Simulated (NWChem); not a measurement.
**One shape, several levels: [NO2]− (nitrite)**

Aim: a comparison of 3 runs (PBE0/aug-pcseg-0, PBE0/aug-pcseg-1, PBE0/aug-pcseg-2) of [NO2]− (nitrite). 

The calculation is run with NWChem 7.3.0.

## 1. Starting point

The species is [NO2]− (3 atoms), meant as a singlet with charge -1. As SMILES, `O=N[O-]`. The shape is that of a PBE0-D4/def2-TZVPD optimisation.

Bond lengths: O1–N2 1.245 Å, N2–O3 1.245 Å. Angles: O1–N2–O3 116.8°.

## 2. Energy and one-electron properties at PBE0/aug-pcseg-0 (run 1)

work.nw

```
start work
title "NO2 PBE0"
memory total 2200 mb
charge -1
geometry noautosym nocenter noautoz
  O      0.322840     0.992650     0.287620
  N      0.325750    -0.245400     0.151990
  O     -0.648590    -0.747260    -0.439610
end
basis spherical bse
  * library aug-pcseg-0
end
dft
  xc pbe0
  grid fine
  convergence energy 1e-08
  iterations 100
  mulliken
  noprint "final vectors analysis"
end
property
  dipole
  quadrupole
  mulliken
end
task dft property
```

Run with:

```bash
$ nwchem work.nw > work.out
```

Standard output:

```text
[...]
          Wavefunction type:  closed shell.
          No. of atoms     :     3
          No. of electrons :    24
[...]
          Charge           :    -1
          Spin multiplicity:     1
[...]
          AO basis - number of functions:    39
[...]
              XC Information
              --------------
                         PBE0 Method XC Functional
                     Hartree-Fock (Exact) Exchange  0.250
          PerdewBurkeErnzerhof Exchange Functional  0.750
            Perdew 1991 LDA Correlation Functional  1.000 local
           PerdewBurkeErnz. Correlation Functional  1.000 non-local
[...]
 d= 0,ls=0.0,diis     1   -204.0149566660 -2.68D+02  1.78D-01  2.93D+00     0.3
[...]
 d= 0,ls=0.0,diis    10   -204.3557950236 -5.93D-11  7.60D-07  7.18D-11     1.7
         Total DFT energy =     -204.355795023560
      One electron energy =     -411.847931542919
           Coulomb energy =      167.802956413364
    Exchange-Corr. energy =      -23.863288198152
 Nuclear repulsion energy =       63.552468304147
[...]
      Total Density - Mulliken Population Analysis
     ---------------------------------------------
    Atom       Charge   Shell Charges
 -----------   ------   -------------------------------------------------------
    1 O    8     8.35   1.98  1.02  0.92 -0.08  2.01  2.38  0.13
    2 N    7     7.29   1.98  1.01  0.70  0.40  1.60  1.49  0.11
    3 O    8     8.35   1.98  1.02  0.92 -0.08  2.01  2.38  0.13
[...]
   Dipole moment        0.3386623747 Debye(s)
             DMX        0.2534916055 DMXEFC        0.0000000000
             DMY       -0.1909019974 DMYEFC        0.0000000000
             DMZ        0.1182820246 DMZEFC        0.0000000000
   -EFC- dipole         0.0000000000 DEBYE(S)
   Total dipole         0.3386623747 DEBYE(S)
[...]
```

Wall time 2.4 s (1 thread of Intel Xeon Platinum 8259CL at 2.50GHz (Skylake/Cascade Lake), shared host); peak memory 0.11 GiB.

Atomic charges (e):

| atom | Mulliken | Löwdin |
| --- | --- | --- |
| O1 | -0.355 | -0.540 |
| N2 | -0.291 | +0.090 |
| O3 | -0.355 | -0.540 |

## 3. The charge distribution at PBE0/aug-pcseg-1 (run 2)

struct.nw

```
start struct
title "NO2 PBE0"
memory 2200 mb
charge -1

geometry units angstrom noautosym nocenter noautoz
 O     0.322840    0.992650    0.287620
 N     0.325750   -0.245400    0.151990
 O    -0.648590   -0.747260   -0.439610
end

basis spherical bse
 * library aug-pcseg-1
end

dft
 xc pbe0
 grid fine
 convergence energy 1e-08
 iterations 100
 mulliken
 noprint "final vectors analysis"
end

property
 dipole
 quadrupole
 mulliken
end

task dft property
```

Run with:

```bash
$ nwchem struct.nw > struct.out
```

Standard output:

```text
[...]
          Wavefunction type:  closed shell.
          No. of atoms     :     3
          No. of electrons :    24
[...]
          Charge           :    -1
          Spin multiplicity:     1
[...]
          AO basis - number of functions:    69
[...]
              XC Information
              --------------
                         PBE0 Method XC Functional
                     Hartree-Fock (Exact) Exchange  0.250
          PerdewBurkeErnzerhof Exchange Functional  0.750
            Perdew 1991 LDA Correlation Functional  1.000 local
           PerdewBurkeErnz. Correlation Functional  1.000 non-local
[...]
 d= 0,ls=0.0,diis     1   -204.5388731636 -2.68D+02  1.61D-01  3.26D+00     0.7
[...]
 d= 0,ls=0.0,diis    10   -204.9151398314 -6.91D-10  8.99D-07  1.07D-09     5.5
         Total DFT energy =     -204.915139831428
      One electron energy =     -413.391309823596
           Coulomb energy =      168.883753132362
    Exchange-Corr. energy =      -23.960051444340
 Nuclear repulsion energy =       63.552468304147
[...]
      Total Density - Mulliken Population Analysis
     ---------------------------------------------
    Atom       Charge   Shell Charges
 -----------   ------   -------------------------------------------------------
    1 O    8     8.66   2.00  0.91  1.01 -0.05  2.86  1.76  0.15  0.03 -0.01
    2 N    7     6.67   2.00  0.91  0.70  0.38  2.22  0.53 -0.01  0.11 -0.18
    3 O    8     8.66   2.00  0.91  1.01 -0.05  2.86  1.76  0.15  0.03 -0.01
[...]
   Dipole moment        0.3509848072 Debye(s)
             DMX        0.2627188602 DMXEFC        0.0000000000
             DMY       -0.1978412503 DMYEFC        0.0000000000
             DMZ        0.1225886416 DMZEFC        0.0000000000
   -EFC- dipole         0.0000000000 DEBYE(S)
   Total dipole         0.3509848072 DEBYE(S)
[...]
```

Wall time 6.3 s (1 thread of Intel Xeon Platinum 8259CL at 2.50GHz (Skylake/Cascade Lake), shared host); peak memory 0.11 GiB.

Atomic charges (e):

| atom | Mulliken | Löwdin |
| --- | --- | --- |
| O1 | -0.664 | -0.340 |
| N2 | +0.327 | -0.320 |
| O3 | -0.664 | -0.340 |

## 4. The charge distribution at PBE0/aug-pcseg-2 (run 3)

no2.nw

```
start no2
title "NO2 properties"
memory 2200 mb
charge -1

geometry units angstroms noautosym nocenter noautoz
 O      0.322840     0.992650     0.287620
 N      0.325750    -0.245400     0.151990
 O     -0.648590    -0.747260    -0.439610
end

basis spherical bse
 * library aug-pcseg-2
end

dft
 xc pbe0
 grid fine
 convergence energy 1e-08
 iterations 100
 mulliken
 noprint "final vectors analysis"
end

property
 dipole
 quadrupole
 mulliken
end

task dft property
```

Run with:

```bash
$ nwchem no2.nw > no2.out
```

Standard output:

```text
[...]
          Wavefunction type:  closed shell.
          No. of atoms     :     3
          No. of electrons :    24
[...]
          Charge           :    -1
          Spin multiplicity:     1
[...]
          AO basis - number of functions:   138
[...]
              XC Information
              --------------
                         PBE0 Method XC Functional
                     Hartree-Fock (Exact) Exchange  0.250
          PerdewBurkeErnzerhof Exchange Functional  0.750
            Perdew 1991 LDA Correlation Functional  1.000 local
           PerdewBurkeErnz. Correlation Functional  1.000 non-local
[...]
 d= 0,ls=0.0,diis     1   -204.4703986649 -2.68D+02  5.44D-01  4.64D+00     5.1
[...]
 d= 0,ls=0.0,diis    11   -205.0242683325 -8.96D-10  2.09D-06  1.21D-09    46.7
         Total DFT energy =     -205.024268332516
      One electron energy =     -413.669744803449
           Coulomb energy =      169.075639212087
    Exchange-Corr. energy =      -23.982631045301
 Nuclear repulsion energy =       63.552468304147
[...]
      Total Density - Mulliken Population Analysis
     ---------------------------------------------
    Atom       Charge   Shell Charges
 -----------   ------   -------------------------------------------------------
    1 O    8     8.62   2.00  0.64  0.85  0.44 -0.05  1.96  1.93  0.75  0.06  0.00  0.04  0.00  0.01 -0.00
    2 N    7     6.76   2.00  0.64  0.70  0.36  0.29  1.45  1.31 -0.06 -0.03  0.02  0.13 -0.06  0.01  0.01
    3 O    8     8.62   2.00  0.64  0.85  0.44 -0.05  1.96  1.93  0.75  0.06  0.00  0.04  0.00  0.01 -0.00
[...]
   Dipole moment        0.3899891224 Debye(s)
             DMX        0.2919094745 DMXEFC        0.0000000000
             DMY       -0.2198357246 DMYEFC        0.0000000000
             DMZ        0.1362080339 DMZEFC        0.0000000000
   -EFC- dipole         0.0000000000 DEBYE(S)
   Total dipole         0.3899891224 DEBYE(S)
[...]
```

It took 48 s on 1 thread of Intel Xeon Platinum 8259CL at 2.50GHz (Skylake/Cascade Lake), shared host; peak memory 0.12 GiB.

Atomic charges (e):

| atom | Mulliken | Löwdin |
| --- | --- | --- |
| O1 | -0.620 | -0.260 |
| N2 | +0.241 | -0.470 |
| O3 | -0.620 | -0.260 |

## 5. The series

| run | level | energy (Eh) | wall time |
| --- | --- | --- | --- |
| 1 | PBE0/aug-pcseg-0 | -204.355795 | 2.4 s |
| 2 | PBE0/aug-pcseg-1 | -204.915140 | 6.3 s |
| 3 | PBE0/aug-pcseg-2 | -205.024268 | 48 s |

## 6. Summary of results

| quantity | value |
| --- | --- |
| run 3: total energy | -205.02427 Eh |

Over the runs the total energy spans 18.190 eV. All runs together took 56 s, the longest 48 s.
